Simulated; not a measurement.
**AlClH2O: molecular dynamics**

Aim: follow the molecule's vibrations and see whether its bonds hold. The start is relaxed first. Runs: 166 steps of 0.5 fs at constant energy, with velocities drawn for 3000 K; 166 steps of 0.25 fs under a Nosé-Hoover thermostat at 2000 K; 166 steps of 0.5 fs under a Langevin thermostat, set from 400 K to 10 K by a schedule.

Method: RKS PBE/cc-pVDZ.

## (1) The system as given

Bond lengths: Al1–Cl2 2.230 Å, Al1–O3 1.780 Å, O3–H4 1.010 Å, Al1–H5 1.560 Å. Angles: Cl2–Al1–O3 120.0°, Cl2–Al1–H5 120.0°, O3–Al1–H5 120.0°, Al1–O3–H4 109.5°.

As a file:

```xyz
5

Al    0.0000    0.0000    0.0000
Cl    0.0000    0.0000    2.2300
O     1.5415    0.0000   -0.8900
H     1.8414   -0.9519   -1.0449
H    -1.3510    0.0000   -0.7800
```

## (2) Relaxing the start

File input.yaml:

```yaml
crystal:
  periodic: [false, false, false]
  atoms:
    - { symbol: Al, position_ang: [0.0, 0.0, 0.0] }
    - { symbol: Cl, position_ang: [0.0, 0.0, 2.23] }
    - { symbol: O, position_ang: [1.5415, 0.0, -0.89] }
    - { symbol: H, position_ang: [1.8414, -0.9519, -1.0449] }
    - { symbol: H, position_ang: [-1.351, 0.0, -0.78] }
basis:
  gaussian: { orbitals: cc-pVDZ }
hamiltonian:
  xc: pbe
relax:
  f_tol: 0.02
  max_steps: 40
```

Launch:

```bash
> dft run input.yaml --threads 1 --pin off --max-ram 2048MiB --backend cpu --events-out ev --progress --plain --runs-dir out
```

Output (excerpt; [...] marks lines left out):

```text
Warning: RAYON_NUM_THREADS=1 ignored (pool sized by the plan → 1); use --threads N
[...]
Functional definition: PBE
[...]
768 factors; their error is unknown
[...]
mean field -21190.82661367 eV, -778.7485143941 hartree, gradient 2.4e-5 eV, S^2 0.000000; 0 other end points of the search recorded, 0 dependent functions left out
[...]
reference -21190.82665218 eV, -778.7485158094 hartree; 20, 20 occupied and 40, 40 virtual orbitals, 768 factors
relax step   1: F+E_penalty+E_count = -21190.82661367 eV  Δ(F+E_penalty+E_count) = +0.000e0 eV  max|allowed force component| = 1.466e0 eV/Å  Δτ_max = 0.0000 Å  (25 SCF iters, accepted)
[...]
relax step   6: F+E_penalty+E_count = -21191.16171230 eV  Δ(F+E_penalty+E_count) = -1.747e-2 eV  max|allowed force component| = 1.797e-1 eV/Å  Δτ_max = 0.0698 Å  (26 SCF iters, accepted)
[...]
relax step   7: F+E_penalty+E_count = -21191.16324380 eV  Δ(F+E_penalty+E_count) = -1.531e-3 eV  max|allowed force component| = 1.665e-2 eV/Å  Δτ_max = 0.0113 Å  (26 SCF iters, accepted)
768 factors; their error is unknown
[...]
mean field -21191.16324380 eV, -778.7608853234 hartree, gradient 1.3e-5 eV, S^2 0.000000; 1 other end points of the search recorded, 0 dependent functions left out
[...]
reference -21191.16328100 eV, -778.7608866903 hartree; 20, 20 occupied and 40, 40 virtual orbitals, 768 factors
Total energy: -21191.16328100 eV, -778.7608866903 hartree
Atom 0 at    -0.074467    -0.073035    -0.053046 Å, force     0.001015    -0.001381     0.016063 eV/Å
Atom 1 at     0.127358    -0.119473     2.081530 Å, force     0.014579    -0.003287    -0.013405 eV/Å
Atom 2 at     1.284543    -0.405174    -1.081170 Å, force     0.016654    -0.004045     0.001980 eV/Å
Atom 3 at     2.154614    -0.616813    -0.696349 Å, force    -0.016345     0.004309     0.008012 eV/Å
Atom 4 at    -1.460148     0.262594    -0.735865 Å, force    -0.015903     0.004404    -0.012649 eV/Å
Dipole moment:     0.159238    -0.038744    -0.081005 e Å
```

It took 12 s on 1 thread of Arm Neoverse V1, shared host; peak memory 0.12 GiB.

The steps of the relaxation:

| step | energy from step 1 (eV) | largest force component (eV/Å) |
| --- | --- | --- |
| 1 | 0.0000 | 1.4660 |
| 2 | -0.1013 | 0.9436 |
| 3 | -0.1436 | 1.4463 |
| 4 | -0.1578 | 1.7986 |
| 5 | -0.3176 | 0.4743 |
| 6 | -0.3351 | 0.1797 |
| 7 | -0.3366 | 0.0167 |

Step 1 is the start.

After: Bond lengths: Al1–Cl2 2.145 Å, Al1–O3 1.736 Å, O3–H4 0.975 Å, Al1–H5 1.581 Å. Angles: Cl2–Al1–O3 120.8°, Cl2–Al1–H5 121.1°, O3–Al1–H5 118.1°, Al1–O3–H4 120.4°.

## (3) Run 1

166 steps of 0.5 fs at constant energy, with velocities drawn for 3000 K, from the relaxed start.

File input.yaml:

```yaml
crystal:
  periodic: [false, false, false]
  atoms:
    - { symbol: Al, position_ang: [-0.074467, -0.073035, -0.053046] }
    - { symbol: Cl, position_ang: [0.127358, -0.119473, 2.08153] }
    - { symbol: O, position_ang: [1.284543, -0.405174, -1.08117] }
    - { symbol: H, position_ang: [2.154614, -0.616813, -0.696349] }
    - { symbol: H, position_ang: [-1.460148, 0.262594, -0.735865] }
basis:
  gaussian: { orbitals: cc-pVDZ }
hamiltonian:
  xc: pbe
md:
  timestep: 0.5
  n_steps: 166
  ensemble: nve
  temperature: 3000.0
  initial_velocities: maxwell_boltzmann
  seed: 640490
```

Launch:

```bash
> dft run input.yaml --threads 1 --pin off --max-ram 2048MiB --backend cpu --events-out ev --progress --plain --runs-dir out
```

Output (excerpt; [...] marks lines left out):

```text
Warning: RAYON_NUM_THREADS=1 ignored (pool sized by the plan → 1); use --threads N
[...]
[... 1 set-up line as earlier in the session ...]
[...]
768 factors; their error is unknown
[...]
mean field -21191.16324305 eV, -778.7608852958 hartree, gradient 1.8e-5 eV, S^2 0.000000; 0 other end points of the search recorded, 0 dependent functions left out
[...]
reference -21191.16328024 eV, -778.7608866624 hartree; 20, 20 occupied and 40, 40 virtual orbitals, 768 factors
md step     0: t =     0.00 fs  T =  3000.0 K  F+E_penalty+E_count = -21191.16324305 eV  E_kin = 1.163340 eV  conserved = -21189.99990306 eV  (25 SCF iters)
[...]
md step    21: t =    10.50 fs  T =  1174.8 K  F+E_penalty+E_count = -21190.45108694 eV  E_kin = 0.455561 eV  conserved = -21189.99552552 eV  (25 SCF iters)
[...]
md step    42: t =    21.00 fs  T =  1658.9 K  F+E_penalty+E_count = -21190.63882617 eV  E_kin = 0.643283 eV  conserved = -21189.99554323 eV  (27 SCF iters)
[...]
md step    63: t =    31.50 fs  T =  1231.8 K  F+E_penalty+E_count = -21190.47482311 eV  E_kin = 0.477659 eV  conserved = -21189.99716375 eV  (24 SCF iters)
[...]
md step    82: t =    41.00 fs  T =  1688.7 K  F+E_penalty+E_count = -21190.65210589 eV  E_kin = 0.654851 eV  conserved = -21189.99725442 eV  (26 SCF iters)
md step    83: t =    41.50 fs  T =  1625.5 K  F+E_penalty+E_count = -21190.62662357 eV  E_kin = 0.630344 eV  conserved = -21189.99627908 eV  (26 SCF iters)
```

## (4) More of the same log: dynamics from the start

The log, continued (excerpt; [...] marks lines left out):

```text
md step    84: t =    42.00 fs  T =  1545.8 K  F+E_penalty+E_count = -21190.59471329 eV  E_kin = 0.599441 eV  conserved = -21189.99527193 eV  (26 SCF iters)
[...]
md step   104: t =    52.00 fs  T =   450.6 K  F+E_penalty+E_count = -21190.16876450 eV  E_kin = 0.174749 eV  conserved = -21189.99401595 eV  (27 SCF iters)
[...]
md step   124: t =    62.00 fs  T =  1442.1 K  F+E_penalty+E_count = -21190.55383751 eV  E_kin = 0.559236 eV  conserved = -21189.99460133 eV  (27 SCF iters)
[...]
md step   144: t =    72.00 fs  T =  1742.8 K  F+E_penalty+E_count = -21190.67373800 eV  E_kin = 0.675827 eV  conserved = -21189.99791072 eV  (27 SCF iters)
[...]
md step   164: t =    82.00 fs  T =  2448.0 K  F+E_penalty+E_count = -21190.94771381 eV  E_kin = 0.949284 eV  conserved = -21189.99842987 eV  (26 SCF iters)
[...]
md step   165: t =    82.50 fs  T =  2586.3 K  F+E_penalty+E_count = -21191.00218953 eV  E_kin = 1.002931 eV  conserved = -21189.99925810 eV  (27 SCF iters)
[...]
md step   166: t =    83.00 fs  T =  2597.1 K  F+E_penalty+E_count = -21191.00620416 eV  E_kin = 1.007095 eV  conserved = -21189.99910918 eV  (26 SCF iters)
Total energy: -21191.00624081 eV, -778.7551155700 hartree
Atom 0 at    -0.089935    -0.062590    -0.057587 Å, force    -0.440877     0.058186     0.190278 eV/Å
Atom 1 at     0.141511    -0.123558     2.047101 Å, force     0.246166    -0.046213     0.528172 eV/Å
Atom 2 at     1.298102    -0.408450    -1.035628 Å, force    -0.820336     0.277497    -0.754897 eV/Å
Atom 3 at     1.974873    -0.681786    -0.420015 Å, force     1.245262    -0.387838     0.542574 eV/Å
Atom 4 at    -1.579336     0.243614    -0.402679 Å, force    -0.230215     0.098368    -0.506126 eV/Å
Dipole moment:     0.089316    -0.033068    -0.118682 e Å
```

Run time: 3.6 min. Hardware: 1 thread of Arm Neoverse V1, shared host; peak memory 0.11 GiB.

## (5) What the atoms did

The trajectory, every 7 steps (energies from step 0):

| time (fs) | T (K) | potential energy change (meV/atom) | total energy change (meV/atom) |
| --- | --- | --- | --- |
| 0.0 | 3000 | 0.0 | 0.00 |
| 3.5 | 1910 | 85.0 | 0.51 |
| 7.0 | 907 | 163.5 | 1.20 |
| 10.5 | 1175 | 142.4 | 0.88 |
| 14.0 | 497 | 195.2 | 1.07 |
| 17.5 | 1618 | 107.5 | 0.33 |
| 21.0 | 1659 | 104.9 | 0.87 |
| 24.5 | 1486 | 118.6 | 1.15 |
| 28.0 | 2242 | 59.1 | 0.29 |
| 31.5 | 1232 | 137.7 | 0.55 |
| 35.0 | 1207 | 139.8 | 0.78 |
| 38.5 | 1558 | 113.0 | 1.17 |
| 42.0 | 1546 | 113.7 | 0.93 |
| 45.5 | 2114 | 69.0 | 0.33 |
| 49.0 | 1205 | 139.6 | 0.41 |
| 52.5 | 618 | 185.7 | 0.97 |
| 56.0 | 905 | 163.5 | 0.98 |
| 59.5 | 866 | 166.4 | 0.88 |
| 63.0 | 2061 | 73.4 | 0.61 |
| 66.5 | 2504 | 39.0 | 0.49 |
| 70.0 | 1525 | 115.5 | 1.08 |
| 73.5 | 1319 | 130.8 | 0.46 |
| 77.0 | 657 | 182.4 | 0.69 |
| 80.5 | 1610 | 108.8 | 0.96 |
| 83.0 | 2597 | 31.4 | 0.16 |

time (fs), T (K) and a bar:
```
      0.0       3000 ##############################
      3.5       1910 ##################
      7.0        907 ######
     11.0       1105 ########
     14.5        366 
     18.0       1813 ################
     21.5       1711 ###############
     25.5       1667 ###############
     29.0       1989 ##################
     32.5        795 #####
     36.0       1672 ###############
     39.5       1570 ##############
     43.5       1542 #############
     47.0       1878 #################
     50.5        556 ##
     54.0       1214 ##########
     57.5        764 #####
     61.5       1182 #########
     65.0       2590 #########################
     68.5       1845 #################
     72.0       1743 ################
     76.0        512 ##
     79.5       1104 ########
     83.0       2597 #########################
```

## (6) Frames from the trajectory

Extended XYZ, with forces in eV/Å:

```xyz
5
time_fs=10.5 T=1175 dE=0.7122
Al   -0.168   -0.037   -0.018    2.565   -0.878   -2.021
Cl    0.142   -0.126    2.053    0.100    0.033    0.793
O     1.419   -0.445   -1.090   -6.220    1.558   -0.254
H     2.254   -0.647   -0.771    2.958   -0.684    1.721
H    -1.705    0.206   -0.471    0.597   -0.028   -0.239
5
time_fs=21.0 T=1659 dE=0.5244
Al   -0.154   -0.034   -0.049    0.043   -0.543   -1.559
Cl    0.160   -0.132    2.046    0.075    0.070    0.427
O     1.378   -0.440   -1.040   -3.981    1.004   -0.736
H     2.067   -0.581   -0.429    2.033   -0.409    1.698
H    -1.861    0.164   -0.509    1.829   -0.121    0.169
5
time_fs=31.0 T=1438 dE=0.6076
Al   -0.109   -0.053   -0.114   -1.592    0.366    3.200
Cl    0.178   -0.135    2.050   -0.090    0.090   -0.364
O     1.248   -0.405   -0.943    2.335   -0.546   -2.300
H     1.829   -0.496   -0.188    1.686   -0.373    0.501
H    -1.409    0.151   -0.691   -2.339    0.463   -1.037
5
time_fs=41.5 T=1626 dE=0.5366
Al   -0.156   -0.055   -0.101   -2.143    0.629   -0.281
Cl    0.194   -0.136    2.046   -0.464    0.104   -0.255
O     1.282   -0.405   -0.910    2.537   -0.542   -0.240
H     2.145   -0.577   -0.411   -1.465    0.266   -0.749
H    -1.574    0.337   -1.227    1.535   -0.457    1.526
5
time_fs=52.0 T=451 dE=0.9945
Al   -0.251   -0.043   -0.067    5.995   -1.522    0.894
Cl    0.197   -0.134    2.035   -0.588    0.086    0.065
O     1.400   -0.424   -0.937    0.038   -0.097    0.817
H     2.390   -0.685   -0.710   -3.079    0.754   -0.073
H    -1.252    0.348   -0.989   -2.366    0.779   -1.703
5
time_fs=62.0 T=1442 dE=0.6094
Al   -0.197   -0.061   -0.053    0.963    0.240   -2.148
Cl    0.184   -0.130    2.026   -0.341    0.010    0.554
O     1.369   -0.409   -0.952    0.489   -0.506    1.248
H     2.258   -0.747   -0.517   -2.593    0.932   -0.792
H    -1.609    0.495   -1.024    1.482   -0.676    1.137
5
time_fs=72.5 T=1696 dE=0.5072
Al   -0.083   -0.080   -0.089   -4.381    1.289    2.117
Cl    0.161   -0.125    2.031    0.132   -0.108    0.331
O     1.251   -0.382   -0.957    3.780   -1.282   -1.028
H     1.808   -0.699   -0.182    0.377    0.161   -1.152
H    -1.553    0.350   -0.511    0.091   -0.060   -0.268
5
time_fs=83.0 T=2597 dE=0.1570
Al   -0.090   -0.063   -0.058   -0.441    0.058    0.190
Cl    0.141   -0.124    2.047    0.246   -0.046    0.528
O     1.298   -0.408   -1.036   -0.820    0.278   -0.755
H     1.975   -0.682   -0.420    1.245   -0.388    0.543
H    -1.579    0.244   -0.403   -0.230    0.098   -0.506
```

Reading of run 1. The temperature starts at 3000 K and averages 1424 K in the second half, where it ranges from 373 to 2597 K. About half is expected from a start at a minimum: kinetic energy passes into potential energy until both shares match. The total energy strays from its start by at most 1.40 meV/atom, 1.2 % of the mean kinetic energy, which is good for a step of 0.5 fs. The bonding pattern survives the run.

## (7) Run 2

166 steps of 0.25 fs under a Nosé-Hoover thermostat at 2000 K, starting from the last frame of an earlier run, with new velocities.

File input.yaml:

```yaml
crystal:
  periodic: [false, false, false]
  atoms:
    - { symbol: Al, position_ang: [-0.089935, -0.06259, -0.057587] }
    - { symbol: Cl, position_ang: [0.141511, -0.123558, 2.047101] }
    - { symbol: O, position_ang: [1.298102, -0.40845, -1.035628] }
    - { symbol: H, position_ang: [1.974873, -0.681786, -0.420015] }
    - { symbol: H, position_ang: [-1.579336, 0.243614, -0.402679] }
basis:
  gaussian: { orbitals: cc-pVDZ }
hamiltonian:
  xc: pbe
md:
  timestep: 0.25
  n_steps: 166
  ensemble: nvt_nose_hoover
  temperature: 2000.0
  initial_velocities: maxwell_boltzmann
  seed: 704070
```

Launch:

```bash
> dft run input.yaml --threads 1 --pin off --max-ram 2048MiB --backend cpu --events-out ev --progress --plain --runs-dir out
```

Output (excerpt; [...] marks lines left out):

```text
Warning: RAYON_NUM_THREADS=1 ignored (pool sized by the plan → 1); use --threads N
[...]
[... 1 set-up line as earlier in the session ...]
[...]
768 factors; their error is unknown
[...]
mean field -21191.00620337 eV, -778.7551141941 hartree, gradient 1.7e-5 eV, S^2 0.000000; 0 other end points of the search recorded, 0 dependent functions left out
[...]
reference -21191.00624003 eV, -778.7551155410 hartree; 20, 20 occupied and 40, 40 virtual orbitals, 768 factors
md step     0: t =     0.00 fs  T =  2000.0 K  F+E_penalty+E_count = -21191.00620337 eV  E_kin = 0.775560 eV  conserved = -21190.23064338 eV  (25 SCF iters)
[...]
md step    21: t =     5.25 fs  T =  1462.5 K  F+E_penalty+E_count = -21190.79733770 eV  E_kin = 0.567122 eV  conserved = -21190.23027181 eV  (26 SCF iters)
[...]
md step    42: t =    10.50 fs  T =  1692.4 K  F+E_penalty+E_count = -21190.88590946 eV  E_kin = 0.656283 eV  conserved = -21190.23034669 eV  (27 SCF iters)
[...]
md step    63: t =    15.75 fs  T =  1197.5 K  F+E_penalty+E_count = -21190.69282984 eV  E_kin = 0.464358 eV  conserved = -21190.23031057 eV  (27 SCF iters)
[...]
md step    82: t =    20.50 fs  T =  1280.0 K  F+E_penalty+E_count = -21190.72309071 eV  E_kin = 0.496358 eV  conserved = -21190.23040612 eV  (27 SCF iters)
md step    83: t =    20.75 fs  T =  1281.0 K  F+E_penalty+E_count = -21190.72346806 eV  E_kin = 0.496737 eV  conserved = -21190.23051353 eV  (27 SCF iters)
```

## (8) The output, continued: dynamics from the last frame of an earlier run

Output, continued (excerpt; [...] marks lines left out):

```text
md step    84: t =    21.00 fs  T =  1281.2 K  F+E_penalty+E_count = -21190.72353578 eV  E_kin = 0.496817 eV  conserved = -21190.23061286 eV  (27 SCF iters)
[...]
md step   104: t =    26.00 fs  T =  1239.6 K  F+E_penalty+E_count = -21190.70506011 eV  E_kin = 0.480702 eV  conserved = -21190.23063962 eV  (26 SCF iters)
[...]
md step   124: t =    31.00 fs  T =  1246.8 K  F+E_penalty+E_count = -21190.70400790 eV  E_kin = 0.483498 eV  conserved = -21190.23074008 eV  (24 SCF iters)
[...]
md step   144: t =    36.00 fs  T =  1387.9 K  F+E_penalty+E_count = -21190.75437437 eV  E_kin = 0.538190 eV  conserved = -21190.23084197 eV  (26 SCF iters)
[...]
md step   164: t =    41.00 fs  T =  1116.9 K  F+E_penalty+E_count = -21190.64293689 eV  E_kin = 0.433110 eV  conserved = -21190.23037320 eV  (26 SCF iters)
[...]
md step   165: t =    41.25 fs  T =  1092.8 K  F+E_penalty+E_count = -21190.63326008 eV  E_kin = 0.423767 eV  conserved = -21190.23032020 eV  (26 SCF iters)
[...]
md step   166: t =    41.50 fs  T =  1077.8 K  F+E_penalty+E_count = -21190.62711064 eV  E_kin = 0.417933 eV  conserved = -21190.23028262 eV  (26 SCF iters)
Total energy: -21190.62714818 eV, -778.7411841725 hartree
Atom 0 at     0.078807    -0.063258    -0.064533 Å, force    -2.877399     0.631954     1.755669 eV/Å
Atom 1 at     0.038973    -0.127314     2.168605 Å, force     0.536057    -0.074080    -1.084991 eV/Å
Atom 2 at     1.298361    -0.424096    -1.181958 Å, force     0.419095    -0.253625    -3.119988 eV/Å
Atom 3 at     1.038015    -0.405923    -2.192455 Å, force     0.642275    -0.018327     2.584801 eV/Å
Atom 4 at    -1.557228     0.366041    -0.394865 Å, force     1.279971    -0.285922    -0.135490 eV/Å
Dipole moment:     0.030275     0.012616    -0.628378 e Å
```

It took 3.5 min on 1 thread of Arm Neoverse V1, shared host; peak memory 0.11 GiB.

## (9) What the atoms did

The trajectory, every 9 steps (energies from step 0):

| time (fs) | T (K) | potential energy change (meV/atom) | conserved energy change (meV/atom) |
| --- | --- | --- | --- |
| 0.0 | 2000 | 0.0 | 0.00 |
| 2.2 | 1975 | 1.9 | -0.01 |
| 4.5 | 1583 | 32.4 | 0.05 |
| 6.8 | 1509 | 38.1 | 0.05 |
| 9.0 | 1772 | 17.8 | -0.02 |
| 11.2 | 1694 | 23.9 | 0.02 |
| 13.5 | 1388 | 47.8 | 0.03 |
| 15.8 | 1197 | 62.7 | 0.07 |
| 18.0 | 1517 | 38.0 | -0.05 |
| 20.2 | 1282 | 56.4 | 0.07 |
| 22.5 | 1138 | 67.8 | 0.01 |
| 24.8 | 992 | 79.3 | 0.08 |
| 27.0 | 1379 | 49.5 | -0.04 |
| 29.2 | 1286 | 57.2 | 0.05 |
| 31.5 | 1156 | 67.6 | 0.02 |
| 33.8 | 1050 | 76.2 | 0.07 |
| 36.0 | 1388 | 50.4 | -0.04 |
| 38.2 | 1267 | 60.4 | 0.05 |
| 40.5 | 1183 | 67.4 | 0.03 |
| 41.5 | 1078 | 75.8 | 0.07 |

time (fs), T (K) and a bar:
```
      0.0       2000 ##############################
      1.8       1981 #############################
      3.5       1811 ########################
      5.5       1442 ##############
      7.2       1591 ##################
      9.0       1772 #######################
     10.8       1690 #####################
     12.8       1566 #################
     14.5       1186 ######
     16.2       1280 #########
     18.0       1517 ################
     19.8       1310 ##########
     21.8       1245 ########
     23.5        982 
     25.2       1077 ###
     27.0       1379 ############
     28.8       1279 #########
     30.8       1282 #########
     32.5        995 
     34.2       1149 #####
     36.0       1388 ############
     38.0       1254 ########
     39.8       1279 #########
     41.5       1078 ###
```

## (10) Frames from the trajectory

Positions (Å) and forces (eV/Å):

```xyz
5
time_fs=5.2 T=1462 dE=0.2089
Al   -0.073   -0.056   -0.038   -1.287    0.040   -1.180
Cl    0.125   -0.125    2.072    0.220    0.017    0.345
O     1.303   -0.444   -1.113    1.351    0.791    2.511
H     2.102   -0.303   -0.437   -1.652   -0.556   -1.923
H    -1.677    0.296   -0.566    1.368   -0.292    0.247
5
time_fs=10.5 T=1692 dE=0.1203
Al   -0.066   -0.050   -0.029    0.629   -0.551   -1.229
Cl    0.111   -0.126    2.099    0.136    0.059    0.007
O     1.315   -0.469   -1.162   -2.818   -0.089    0.531
H     2.049   -0.040   -0.754    2.036    0.603    0.633
H    -1.475    0.286   -0.684    0.017   -0.022    0.057
5
time_fs=15.5 T=1170 dE=0.3242
Al   -0.054   -0.048   -0.030    2.399   -0.802   -0.382
Cl    0.098   -0.126    2.126    0.018    0.064   -0.381
O     1.307   -0.482   -1.190    0.960    2.249    1.438
H     2.127    0.163   -1.083   -1.928   -1.824   -0.194
H    -1.290    0.275   -0.798   -1.449    0.312   -0.480
5
time_fs=20.8 T=1281 dE=0.2827
Al   -0.022   -0.054   -0.037    0.276   -0.044   -1.357
Cl    0.084   -0.126    2.151   -0.004    0.019   -0.809
O     1.297   -0.473   -1.196   -1.936   -0.610    1.496
H     1.985    0.117   -1.468    1.137    0.853   -0.261
H    -1.366    0.317   -0.978    0.526   -0.217    0.931
5
time_fs=26.0 T=1240 dE=0.3011
Al    0.013   -0.060   -0.056   -0.619    0.308   -0.387
Cl    0.071   -0.126    2.169    0.072   -0.020   -1.192
O     1.272   -0.460   -1.188    0.993    0.639   -0.342
H     1.877    0.071   -1.786   -0.953   -0.745    1.038
H    -1.355    0.316   -0.952    0.508   -0.182    0.882
5
time_fs=31.0 T=1247 dE=0.3022
Al    0.043   -0.063   -0.077   -0.053    0.062    1.921
Cl    0.059   -0.126    2.179    0.227   -0.047   -1.415
O     1.258   -0.443   -1.174    1.564   -0.102   -0.880
H     1.644   -0.067   -1.996   -0.406   -0.285    0.699
H    -1.260    0.282   -0.736   -1.332    0.372   -0.325
5
time_fs=36.2 T=1374 dE=0.2577
Al    0.071   -0.066   -0.082   -2.268    0.530    2.372
Cl    0.047   -0.126    2.179    0.418   -0.069   -1.391
O     1.263   -0.430   -1.171    1.674   -0.694    0.121
H     1.371   -0.225   -2.091    0.044    0.208   -1.022
H    -1.412    0.318   -0.546    0.132    0.025   -0.082
5
time_fs=41.5 T=1078 dE=0.3791
Al    0.079   -0.063   -0.065   -2.877    0.632    1.756
Cl    0.039   -0.127    2.169    0.536   -0.074   -1.085
O     1.298   -0.424   -1.182    0.419   -0.254   -3.120
H     1.038   -0.406   -2.192    0.642   -0.018    2.585
H    -1.557    0.366   -0.395    1.280   -0.286   -0.136
```

On run 2: Against a set 2000 K the second half averages 1207 K with a spread of 130 K; 64 meV/atom has gone into potential energy, and a thermostat that acts over some 100 fs has not made it up in 42 fs. The conserved energy strays from its start by at most 0.09 meV/atom, under 0.1 % of the mean kinetic energy, so a step of 0.25 fs is short enough over this time. The bonding pattern survives the run.

[end of part 1 of 2]
